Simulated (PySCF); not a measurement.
# CBrClO, a complex of two parts: interaction energy

Aim: the interaction energy of `ClBr` with `[C-]#[O+]`.

Computed with PySCF 2.14.0; each step states its level. No surroundings beyond the atoms listed, unless a continuum is named. Atoms count from 0, parts from 1.

### Step 1. Starting point

4 atoms, charge 0, multiplicity 1; geometry: GFN2-xTB. Parts: 1 = atoms 0–1, `ClBr`, charge 0; 2 = atoms 2–3, `[C-]#[O+]`, charge 0.

### Step 2. Optimising the geometry at PBE0-D3(BJ)/def2-TZVPD

The job: settings as JSON, then the geometry in Å.

```
{"job": {"xc": "PBE0", "basis": "def2-TZVPD", "d3": "d3bj", "grid": 3, "kind": "geom", "shake": 0.01}, "charge": 0, "multiplicity": 1, "parts": [{"atoms": "0-1", "charge": 0, "multiplicity": 1}, {"atoms": "2-3", "charge": 0, "multiplicity": 1}]}
Br     0.941903    -0.027938     0.008350
Cl    -1.173050    -0.116646    -0.417710
C     -0.488432     0.001390     3.695286
O      0.429782     0.528660     3.201227
```

Launch:

```bash
> OMP_NUM_THREADS=1 python cluster_run.py task.json out
```

One launch serves the whole session: the jobs run in the order shown.

Standard output:

```text
step   0  E = -3147.12836679  max force = 0.074600
step   1  E = -3147.13348813  max force = 0.013634
step   2  E = -3147.13368036  max force = 0.001191
step   3  E = -3147.13375126  max force = 0.002890
step   4  E = -3147.13389825  max force = 0.002638
step   5  E = -3147.13395702  max force = 0.000860
step   6  E = -3147.13398029  max force = 0.000264
step   7  E = -3147.13399244  max force = 0.000559
step   8  E = -3147.13399960  max force = 0.000427
step   9  E = -3147.13401427  max force = 0.000217
optimisation converged
```

Wall time 3.5 min (1 thread of Arm Neoverse N1, shared host); peak memory 0.67 GiB.

Step by step:

| step | energy from step 0 (eV) | largest force component (eV/Å) |
| --- | --- | --- |
| 0 | 0.0000 | 3.8361 |
| 1 | -0.1394 | 0.7011 |
| 2 | -0.1446 | 0.0612 |
| 3 | -0.1465 | 0.1486 |
| 4 | -0.1505 | 0.1357 |
| 5 | -0.1521 | 0.0442 |
| 6 | -0.1528 | 0.0136 |
| 7 | -0.1531 | 0.0287 |
| 8 | -0.1533 | 0.0220 |
| 9 | -0.1537 | 0.0112 |

Distances of close pairs at the start and the end, largest changes first:

| bond | before (Å) | after (Å) | change (Å) |
| --- | --- | --- | --- |
| C2–O3 | 1.168 | 1.124 | -0.045 |
| Br0–Cl1 | 2.159 | 2.130 | -0.029 |

The final coordinates are the input of the step that follows.

| at the end point | value |
| --- | --- |
| point group (found at 0.08 Å tolerance) | C1 |
| rotational constants (GHz, main isotopes) | 4.587, 1.453, 1.113 |
| dipole moment (D) | 0.56 |

Contacts at the end point (a selection, picked against the atoms' radii; other short pairs can be missing):

| atoms | distance (Å) | kind (by distance and angle) | angle (°) |
| --- | --- | --- | --- |
| Cl1···C2 | 3.69 | at van der Waals distance | – |

Against the parts relaxed at this level the binding energy is -0.97 kcal/mol, without counterpoise.

### Step 3. Coupled-cluster interaction energy: CCSD(T) and MP2, 3.69 Å

The job: settings as JSON, then the geometry in Å.

```
{"job": {"kind": "intercc", "basis": "aug-cc-pVDZ", "basis_mid": "aug-cc-pVTZ", "basis_large": "aug-cc-pVQZ"}, "charge": 0, "multiplicity": 1, "parts": [{"atoms": "0-1", "charge": 0, "multiplicity": 1}, {"atoms": "2-3", "charge": 0, "multiplicity": 1}]}
Br     1.010806    -0.076239    -0.408214
Cl    -1.100624    -0.106613    -0.128174
C     -0.577180    -0.012264     3.518522
O      0.377215     0.580583     3.505026
```

Method: CCSD(T)/aug-cc-pVDZ and MP2/aug-cc-pVTZ, aug-cc-pVQZ counterpoise interaction energy, frozen core, gas phase.

Standard output:

```text
part 1, own basis, geometry of the cluster
final grid: 24824 points
cycle   1  E = -3031.9409685577  dE = -9.486e-01  |g| = 2.516e-01  |ddm| = 2.208e+00
cycle   2  E = -3031.9556085440  dE = -1.464e-02  |g| = 1.164e-01  |ddm| = 3.436e-01
cycle   3  E = -3031.9582673864  dE = -2.659e-03  |g| = 1.879e-02  |ddm| = 1.020e-01
cycle   4  E = -3031.9584489398  dE = -1.816e-04  |g| = 4.729e-03  |ddm| = 2.802e-02
cycle   5  E = -3031.9584609562  dE = -1.202e-05  |g| = 1.493e-03  |ddm| = 6.801e-03
cycle   6  E = -3031.9584617858  dE = -8.296e-07  |g| = 2.689e-04  |ddm| = 2.073e-03
cycle   7  E = -3031.9584618155  dE = -2.970e-08  |g| = 4.954e-05  |ddm| = 5.240e-04
cycle   8  E = -3031.9584618166  dE = -1.056e-09  |g| = 7.278e-06  |ddm| = 1.157e-04
cycle   9  E = -3031.9584618166  dE = -5.457e-11  |g| = 1.764e-06  |ddm| = 1.763e-05
converged SCF energy = -3031.9584618166

part 2, own basis, geometry of the cluster
final grid: 22416 points
cycle   1  E = -112.7261756910  dE =  1.372e-01  |g| = 5.066e-01  |ddm| = 2.517e+00
cycle   2  E = -112.7500155047  dE = -2.384e-02  |g| = 4.326e-01  |ddm| = 9.628e-01
cycle   3  E = -112.7814926897  dE = -3.148e-02  |g| = 3.742e-02  |ddm| = 4.266e-01
cycle   4  E = -112.7818307306  dE = -3.380e-04  |g| = 8.797e-03  |ddm| = 5.987e-02
cycle   5  E = -112.7818559398  dE = -2.521e-05  |g| = 1.055e-03  |ddm| = 2.001e-02
cycle   6  E = -112.7818563564  dE = -4.165e-07  |g| = 1.796e-04  |ddm| = 2.605e-03
cycle   7  E = -112.7818563706  dE = -1.418e-08  |g| = 5.084e-05  |ddm| = 4.298e-04
cycle   8  E = -112.7818563715  dE = -9.071e-10  |g| = 9.457e-06  |ddm| = 1.134e-04
converged SCF energy = -112.7818563715

part 1, own basis, relaxed alone
final grid: 24824 points
cycle   1  E = -3031.9409654274  dE = -9.483e-01  |g| = 2.516e-01  |ddm| = 2.208e+00
cycle   2  E = -3031.9556079632  dE = -1.464e-02  |g| = 1.164e-01  |ddm| = 3.437e-01
cycle   3  E = -3031.9582674628  dE = -2.659e-03  |g| = 1.879e-02  |ddm| = 1.021e-01
cycle   4  E = -3031.9584490463  dE = -1.816e-04  |g| = 4.729e-03  |ddm| = 2.803e-02
cycle   5  E = -3031.9584610631  dE = -1.202e-05  |g| = 1.492e-03  |ddm| = 6.801e-03
cycle   6  E = -3031.9584618923  dE = -8.291e-07  |g| = 2.688e-04  |ddm| = 2.072e-03
cycle   7  E = -3031.9584619220  dE = -2.971e-08  |g| = 4.955e-05  |ddm| = 5.239e-04
cycle   8  E = -3031.9584619231  dE = -1.069e-09  |g| = 7.283e-06  |ddm| = 1.158e-04
cycle   9  E = -3031.9584619231  dE = -1.683e-11  |g| = 1.767e-06  |ddm| = 1.765e-05
converged SCF energy = -3031.9584619231

part 2, own basis, relaxed alone
final grid: 22416 points
cycle   1  E = -112.7262283892  dE =  1.376e-01  |g| = 5.064e-01  |ddm| = 2.518e+00
cycle   2  E = -112.7500705870  dE = -2.384e-02  |g| = 4.323e-01  |ddm| = 9.625e-01
cycle   3  E = -112.7815080737  dE = -3.144e-02  |g| = 3.741e-02  |ddm| = 4.263e-01
cycle   4  E = -112.7818459084  dE = -3.378e-04  |g| = 8.793e-03  |ddm| = 5.985e-02
cycle   5  E = -112.7818710881  dE = -2.518e-05  |g| = 1.055e-03  |ddm| = 2.000e-02
cycle   6  E = -112.7818715047  dE = -4.166e-07  |g| = 1.798e-04  |ddm| = 2.605e-03
cycle   7  E = -112.7818715189  dE = -1.420e-08  |g| = 5.084e-05  |ddm| = 4.301e-04
cycle   8  E = -112.7818715198  dE = -9.072e-10  |g| = 9.448e-06  |ddm| = 1.134e-04
converged SCF energy = -112.7818715198

cluster
final grid: 6248 points
cycle   1  E = -3144.7397959171  dE = -1.778e-04  |g| = 3.484e-03  |ddm| = 1.079e-01
cycle   2  E = -3144.7398029115  dE = -6.994e-06  |g| = 1.009e-03  |ddm| = 1.466e-02
cycle   3  E = -3144.7398035553  dE = -6.438e-07  |g| = 4.812e-04  |ddm| = 2.997e-03
cycle   4  E = -3144.7398036723  dE = -1.171e-07  |g| = 1.759e-04  |ddm| = 1.122e-03
cycle   5  E = -3144.7398036947  dE = -2.234e-08  |g| = 9.903e-05  |ddm| = 4.424e-04
cycle   6  E = -3144.7398037017  dE = -7.079e-09  |g| = 3.404e-05  |ddm| = 2.997e-04
cycle   7  E = -3144.7398037028  dE = -1.073e-09  |g| = 1.454e-05  |ddm| = 1.133e-04
cycle   8  E = -3144.7398037031  dE = -2.724e-10  |g| = 5.641e-06  |ddm| = 6.234e-05
converged SCF energy = -3144.7398037031

part 1 in the basis of the cluster
final grid: 6248 points
cycle   1  E = -3031.9585093254  dE = -5.135e-05  |g| = 1.374e-03  |ddm| = 8.462e-02
cycle   2  E = -3031.9585101519  dE = -8.265e-07  |g| = 2.009e-04  |ddm| = 1.040e-02
cycle   3  E = -3031.9585101736  dE = -2.170e-08  |g| = 1.801e-05  |ddm| = 1.797e-03
cycle   4  E = -3031.9585101738  dE = -1.514e-10  |g| = 6.448e-06  |ddm| = 9.794e-05
converged SCF energy = -3031.9585101738

part 2 in the basis of the cluster
final grid: 6248 points
cycle   1  E = -112.7818807845  dE = -2.410e-05  |g| = 9.203e-04  |ddm| = 5.445e-02
cycle   2  E = -112.7818811717  dE = -3.872e-07  |g| = 1.364e-04  |ddm| = 6.725e-03
cycle   3  E = -112.7818811824  dE = -1.071e-08  |g| = 1.575e-05  |ddm| = 1.169e-03
cycle   4  E = -112.7818811824  dE = -7.120e-11  |g| = 1.135e-05  |ddm| = 6.165e-05
converged SCF energy = -112.7818811824

Interaction energy (kcal/mol)
  counterpoise       -0.713
  uncorrected        -1.058
  dispersion part     0.000
  deformation        -0.007
  binding            -0.721

Decomposition of the uncorrected value (kcal/mol)
  electrostatic      -0.294
  Pauli               0.731
  orbital            -0.116
  dispersion          0.000
  correlation        -1.379

Charge of each part in the cluster: 0.001 -0.001
part 1, own basis, geometry of the cluster
final grid: 24824 points
cycle   1  E = -3031.9464153737  dE = -9.614e-01  |g| = 2.909e-01  |ddm| = 6.776e+00
cycle   2  E = -3031.9616902198  dE = -1.527e-02  |g| = 1.510e-01  |ddm| = 7.348e-01
cycle   3  E = -3031.9648844322  dE = -3.194e-03  |g| = 2.039e-02  |ddm| = 2.850e-01
cycle   4  E = -3031.9650830114  dE = -1.986e-04  |g| = 5.984e-03  |ddm| = 3.952e-02
cycle   5  E = -3031.9650998646  dE = -1.685e-05  |g| = 1.962e-03  |ddm| = 1.270e-02
cycle   6  E = -3031.9651013432  dE = -1.479e-06  |g| = 3.219e-04  |ddm| = 4.439e-03
cycle   7  E = -3031.9651013854  dE = -4.218e-08  |g| = 6.883e-05  |ddm| = 6.736e-04
cycle   8  E = -3031.9651013873  dE = -1.911e-09  |g| = 1.359e-05  |ddm| = 1.705e-04
cycle   9  E = -3031.9651013874  dE = -5.639e-11  |g| = 2.907e-06  |ddm| = 3.086e-05
converged SCF energy = -3031.9651013874

part 2, own basis, geometry of the cluster
final grid: 22416 points
cycle   1  E = -112.7335153171  dE =  1.359e-01  |g| = 5.087e-01  |ddm| = 2.565e+00
cycle   2  E = -112.7572409919  dE = -2.373e-02  |g| = 4.360e-01  |ddm| = 9.414e-01
cycle   3  E = -112.7891160996  dE = -3.188e-02  |g| = 3.749e-02  |ddm| = 4.208e-01
cycle   4  E = -112.7894541954  dE = -3.381e-04  |g| = 9.042e-03  |ddm| = 5.673e-02
cycle   5  E = -112.7894795140  dE = -2.532e-05  |g| = 1.129e-03  |ddm| = 1.928e-02
cycle   6  E = -112.7894799783  dE = -4.642e-07  |g| = 1.939e-04  |ddm| = 2.667e-03
cycle   7  E = -112.7894799942  dE = -1.595e-08  |g| = 5.112e-05  |ddm| = 4.365e-04
cycle   8  E = -112.7894799952  dE = -9.364e-10  |g| = 9.336e-06  |ddm| = 1.125e-04
converged SCF energy = -112.7894799952

part 1, own basis, relaxed alone
final grid: 24824 points
cycle   1  E = -3031.9464129812  dE = -9.611e-01  |g| = 2.909e-01  |ddm| = 6.776e+00
cycle   2  E = -3031.9616902353  dE = -1.528e-02  |g| = 1.510e-01  |ddm| = 7.348e-01
cycle   3  E = -3031.9648851445  dE = -3.195e-03  |g| = 2.039e-02  |ddm| = 2.850e-01
cycle   4  E = -3031.9650837554  dE = -1.986e-04  |g| = 5.984e-03  |ddm| = 3.952e-02
cycle   5  E = -3031.9651006099  dE = -1.685e-05  |g| = 1.962e-03  |ddm| = 1.270e-02
cycle   6  E = -3031.9651020883  dE = -1.478e-06  |g| = 3.218e-04  |ddm| = 4.439e-03
cycle   7  E = -3031.9651021304  dE = -4.214e-08  |g| = 6.884e-05  |ddm| = 6.735e-04
cycle   8  E = -3031.9651021323  dE = -1.891e-09  |g| = 1.359e-05  |ddm| = 1.705e-04
cycle   9  E = -3031.9651021324  dE = -7.822e-11  |g| = 2.903e-06  |ddm| = 3.085e-05
converged SCF energy = -3031.9651021324

part 2, own basis, relaxed alone
final grid: 22416 points
cycle   1  E = -112.7335697464  dE =  1.363e-01  |g| = 5.086e-01  |ddm| = 2.565e+00
cycle   2  E = -112.7572979818  dE = -2.373e-02  |g| = 4.357e-01  |ddm| = 9.411e-01
cycle   3  E = -112.7891330237  dE = -3.184e-02  |g| = 3.748e-02  |ddm| = 4.206e-01
cycle   4  E = -112.7894709100  dE = -3.379e-04  |g| = 9.038e-03  |ddm| = 5.672e-02
cycle   5  E = -112.7894961981  dE = -2.529e-05  |g| = 1.129e-03  |ddm| = 1.927e-02
cycle   6  E = -112.7894966624  dE = -4.643e-07  |g| = 1.940e-04  |ddm| = 2.667e-03
cycle   7  E = -112.7894966784  dE = -1.597e-08  |g| = 5.112e-05  |ddm| = 4.369e-04
cycle   8  E = -112.7894966793  dE = -9.356e-10  |g| = 9.327e-06  |ddm| = 1.125e-04
converged SCF energy = -112.7894966793

cluster
final grid: 6248 points
cycle   1  E = -3144.7540091687  dE = -1.455e-04  |g| = 3.511e-03  |ddm| = 1.184e-01
cycle   2  E = -3144.7540162536  dE = -7.085e-06  |g| = 1.089e-03  |ddm| = 1.425e-02
cycle   3  E = -3144.7540169429  dE = -6.893e-07  |g| = 4.995e-04  |ddm| = 2.895e-03
cycle   4  E = -3144.7540170758  dE = -1.329e-07  |g| = 1.763e-04  |ddm| = 1.297e-03
cycle   5  E = -3144.7540170974  dE = -2.159e-08  |g| = 9.892e-05  |ddm| = 4.346e-04
cycle   6  E = -3144.7540171046  dE = -7.257e-09  |g| = 3.605e-05  |ddm| = 3.138e-04
cycle   7  E = -3144.7540171057  dE = -1.043e-09  |g| = 1.523e-05  |ddm| = 1.190e-04
cycle   8  E = -3144.7540171059  dE = -2.706e-10  |g| = 6.005e-06  |ddm| = 6.891e-05
converged SCF energy = -3144.7540171059

part 1 in the basis of the cluster
final grid: 6248 points
cycle   1  E = -3031.9651109470  dE = -1.238e-05  |g| = 6.253e-04  |ddm| = 8.362e-02
cycle   2  E = -3031.9651111329  dE = -1.859e-07  |g| = 9.013e-05  |ddm| = 8.966e-03
cycle   3  E = -3031.9651111375  dE = -4.601e-09  |g| = 8.538e-06  |ddm| = 1.381e-03
cycle   4  E = -3031.9651111376  dE = -2.183e-11  |g| = 3.543e-06  |ddm| = 5.929e-05
converged SCF energy = -3031.9651111376

part 2 in the basis of the cluster
final grid: 6248 points
cycle   1  E = -112.7894914146  dE = -1.113e-05  |g| = 5.967e-04  |ddm| = 7.087e-02
cycle   2  E = -112.7894915524  dE = -1.378e-07  |g| = 7.575e-05  |ddm| = 7.037e-03
cycle   3  E = -112.7894915552  dE = -2.823e-09  |g| = 8.695e-06  |ddm| = 9.316e-04
cycle   4  E = -112.7894915552  dE = -1.756e-11  |g| = 6.362e-06  |ddm| = 3.610e-05
converged SCF energy = -112.7894915552

Interaction energy (kcal/mol)
  counterpoise       -0.778
  uncorrected        -0.988
  dispersion part     0.000
  deformation        -0.004
  binding            -0.782

Decomposition of the uncorrected value (kcal/mol)
  electrostatic      -0.307
  Pauli               0.756
  orbital            -0.096
  dispersion          0.000
  correlation        -1.341

Charge of each part in the cluster: 0.001 -0.001
part 1 in the basis of the cluster: E(HF) = -3031.864504021  E2 = -0.285199285  E(CCSD corr) = -0.307307228  (T) = -0.009053566
part 2 in the basis of the cluster: E(HF) = -112.755106291  E2 = -0.298539108  E(CCSD corr) = -0.305724314  (T) = -0.012192308
cluster: E(HF) = -3144.619083821  E2 = -0.585185084  E(CCSD corr) = -0.614130598  (T) = -0.021455511

Counterpoise interaction energy (kcal/mol)
  hf_small                   0.330
  mp2_small                 -0.577
  ccsd_small                -0.359
  ccsdt_small               -0.491
  hf_large                   0.367
  mp2_large                 -0.778
  hf_middle                  0.369
  mp2_middle                -0.713
  scs_mp2_large             -0.505
  mp2_limit                 -0.824
  ccsdt_less_mp2             0.087
  ccsdt_limit_estimate      -0.737
  bsse_mp2_large             0.210
```

It took 5.9 min on 1 thread of Arm Neoverse N1, shared host; peak memory 1.5 GiB.

Contacts at this geometry (a selection, picked against the atoms' radii; other short pairs can be missing):

| atoms | distance (Å) | kind (by distance and angle) | angle (°) |
| --- | --- | --- | --- |
| Cl1···C2 | 3.69 | at van der Waals distance | – |

Differences are taken before rounding.

| method | interaction energy (kcal/mol) | from CCSD(T), limit estimate (kcal/mol) |
| --- | --- | --- |
| HF/aug-cc-pVDZ | 0.33 | +1.07 |
| MP2/aug-cc-pVDZ | -0.58 | +0.16 |
| CCSD/aug-cc-pVDZ | -0.36 | +0.38 |
| CCSD(T)/aug-cc-pVDZ | -0.49 | +0.25 |
| HF/aug-cc-pVQZ | 0.37 | +1.10 |
| MP2/aug-cc-pVQZ | -0.78 | -0.04 |
| SCS-MP2/aug-cc-pVQZ | -0.51 | +0.23 |
| MP2, extrapolated | -0.82 | -0.09 |
| CCSD(T), limit estimate | -0.74 | 0 |

### Step 4. Coupled-cluster interaction energy: CCSD(T) and MP2, 3.87 Å

Settings changed since step 3:

```diff
@@ -3,3 +3,3 @@
 Cl    -1.100624    -0.106613    -0.128174
-C     -0.577180    -0.012264     3.518522
-O      0.377215     0.580583     3.505026
+C     -0.551008    -0.007547     3.700857
+O      0.403387     0.585300     3.687361
```

With the program's defaults for keys left out, this is: CCSD(T)/aug-cc-pVDZ and MP2/aug-cc-pVTZ, aug-cc-pVQZ counterpoise interaction energy, frozen core, gas phase.

Standard output:

```text
part 1, own basis, geometry of the cluster: E = -3031.9584618166 (as before)

part 2, own basis, geometry of the cluster: E = -112.7818563715 (as before)

part 1, own basis, relaxed alone: E = -3031.9584619231 (as before)

part 2, own basis, relaxed alone: E = -112.7818715198 (as before)

cluster
final grid: 6248 points
cycle   1  E = -3144.7401016244  dE = -1.168e-04  |g| = 2.778e-03  |ddm| = 9.605e-02
cycle   2  E = -3144.7401056956  dE = -4.071e-06  |g| = 8.285e-04  |ddm| = 1.278e-02
cycle   3  E = -3144.7401060636  dE = -3.680e-07  |g| = 4.235e-04  |ddm| = 2.414e-03
cycle   4  E = -3144.7401061400  dE = -7.647e-08  |g| = 1.529e-04  |ddm| = 9.586e-04
cycle   5  E = -3144.7401061544  dE = -1.439e-08  |g| = 7.796e-05  |ddm| = 3.478e-04
cycle   6  E = -3144.7401061592  dE = -4.793e-09  |g| = 2.640e-05  |ddm| = 2.513e-04
cycle   7  E = -3144.7401061599  dE = -6.917e-10  |g| = 1.140e-05  |ddm| = 9.099e-05
converged SCF energy = -3144.7401061599

part 1 in the basis of the cluster
final grid: 6248 points
cycle   1  E = -3031.9585019139  dE = -4.352e-05  |g| = 1.204e-03  |ddm| = 7.700e-02
cycle   2  E = -3031.9585025725  dE = -6.586e-07  |g| = 1.702e-04  |ddm| = 9.369e-03
cycle   3  E = -3031.9585025889  dE = -1.634e-08  |g| = 1.519e-05  |ddm| = 1.577e-03
cycle   4  E = -3031.9585025890  dE = -9.959e-11  |g| = 5.545e-06  |ddm| = 8.422e-05
converged SCF energy = -3031.9585025890

part 2 in the basis of the cluster
final grid: 6248 points
cycle   1  E = -112.7818768094  dE = -2.020e-05  |g| = 8.442e-04  |ddm| = 5.066e-02
cycle   2  E = -112.7818771492  dE = -3.398e-07  |g| = 1.275e-04  |ddm| = 6.320e-03
cycle   3  E = -112.7818771588  dE = -9.610e-09  |g| = 1.401e-05  |ddm| = 1.109e-03
cycle   4  E = -112.7818771589  dE = -5.809e-11  |g| = 1.011e-05  |ddm| = 5.469e-05
converged SCF energy = -112.7818771589

Interaction energy (kcal/mol)
  counterpoise       -0.650
  uncorrected        -0.936
  dispersion part     0.000
  deformation        -0.007
  binding            -0.657

Decomposition of the uncorrected value (kcal/mol)
  electrostatic      -0.177
  Pauli               0.384
  orbital            -0.076
  dispersion          0.000
  correlation        -1.067

Charge of each part in the cluster: 0.001 -0.001
part 1, own basis, geometry of the cluster: E = -3031.9651013874 (as before)

part 2, own basis, geometry of the cluster: E = -112.7894799952 (as before)

part 1, own basis, relaxed alone: E = -3031.9651021324 (as before)

part 2, own basis, relaxed alone: E = -112.7894966793 (as before)

cluster
final grid: 6248 points
cycle   1  E = -3144.7543209957  dE = -8.343e-05  |g| = 2.700e-03  |ddm| = 1.069e-01
cycle   2  E = -3144.7543247673  dE = -3.772e-06  |g| = 8.749e-04  |ddm| = 1.246e-02
cycle   3  E = -3144.7543251427  dE = -3.754e-07  |g| = 4.172e-04  |ddm| = 2.298e-03
cycle   4  E = -3144.7543252264  dE = -8.366e-08  |g| = 1.542e-04  |ddm| = 1.091e-03
cycle   5  E = -3144.7543252400  dE = -1.365e-08  |g| = 7.743e-05  |ddm| = 3.323e-04
cycle   6  E = -3144.7543252447  dE = -4.693e-09  |g| = 2.812e-05  |ddm| = 2.520e-04
cycle   7  E = -3144.7543252454  dE = -6.921e-10  |g| = 1.179e-05  |ddm| = 1.003e-04
converged SCF energy = -3144.7543252454

part 1 in the basis of the cluster
final grid: 6248 points
cycle   1  E = -3031.9651097900  dE = -1.097e-05  |g| = 5.906e-04  |ddm| = 7.702e-02
cycle   2  E = -3031.9651099565  dE = -1.665e-07  |g| = 8.497e-05  |ddm| = 8.145e-03
cycle   3  E = -3031.9651099606  dE = -4.080e-09  |g| = 7.787e-06  |ddm| = 1.236e-03
cycle   4  E = -3031.9651099606  dE = -2.683e-11  |g| = 3.248e-06  |ddm| = 5.258e-05
converged SCF energy = -3031.9651099606

part 2 in the basis of the cluster
final grid: 6248 points
cycle   1  E = -112.7894892201  dE = -9.006e-06  |g| = 5.323e-04  |ddm| = 6.553e-02
cycle   2  E = -112.7894893354  dE = -1.154e-07  |g| = 6.922e-05  |ddm| = 6.433e-03
cycle   3  E = -112.7894893379  dE = -2.461e-09  |g| = 7.955e-06  |ddm| = 8.544e-04
cycle   4  E = -112.7894893379  dE = -1.461e-11  |g| = 5.834e-06  |ddm| = 3.411e-05
converged SCF energy = -112.7894893379

Interaction energy (kcal/mol)
  counterpoise       -0.693
  uncorrected        -0.867
  dispersion part     0.000
  deformation        -0.004
  binding            -0.697

Decomposition of the uncorrected value (kcal/mol)
  electrostatic      -0.185
  Pauli               0.399
  orbital            -0.055
  dispersion          0.000
  correlation        -1.026

Charge of each part in the cluster: 0.001 -0.001
part 1 in the basis of the cluster: E(HF) = -3031.864459082  E2 = -0.285112093  E(CCSD corr) = -0.307217586  (T) = -0.009044327
part 2 in the basis of the cluster: E(HF) = -112.755092832  E2 = -0.298511277  E(CCSD corr) = -0.305697693  (T) = -0.012187679
cluster: E(HF) = -3144.619330082  E2 = -0.584734644  E(CCSD corr) = -0.613762032  (T) = -0.021392746

Counterpoise interaction energy (kcal/mol)
  hf_small                   0.139
  mp2_small                 -0.558
  ccsd_small                -0.392
  ccsdt_small               -0.493
  hf_large                   0.172
  mp2_large                 -0.693
  hf_middle                  0.172
  mp2_middle                -0.650
  scs_mp2_large             -0.486
  mp2_limit                 -0.724
  ccsdt_less_mp2             0.065
  ccsdt_limit_estimate      -0.659
  bsse_mp2_large             0.174
```

Wall time 5.6 min (1 thread of Arm Neoverse N1, shared host); peak memory 1.5 GiB.

Contacts at this geometry (a selection, picked against the atoms' radii; other short pairs can be missing):

| atoms | distance (Å) | kind (by distance and angle) | angle (°) |
| --- | --- | --- | --- |
| Cl1···C2 | 3.87 | at van der Waals distance | – |

Differences are taken before rounding.

| method | interaction energy (kcal/mol) | from CCSD(T), limit estimate (kcal/mol) |
| --- | --- | --- |
| HF/aug-cc-pVDZ | 0.14 | +0.80 |
| MP2/aug-cc-pVDZ | -0.56 | +0.10 |
| CCSD/aug-cc-pVDZ | -0.39 | +0.27 |
| CCSD(T)/aug-cc-pVDZ | -0.49 | +0.17 |
| HF/aug-cc-pVQZ | 0.17 | +0.83 |
| MP2/aug-cc-pVQZ | -0.69 | -0.03 |
| SCS-MP2/aug-cc-pVQZ | -0.49 | +0.17 |
| MP2, extrapolated | -0.72 | -0.07 |
| CCSD(T), limit estimate | -0.66 | 0 |

(Part 1 of 3 ends here.)
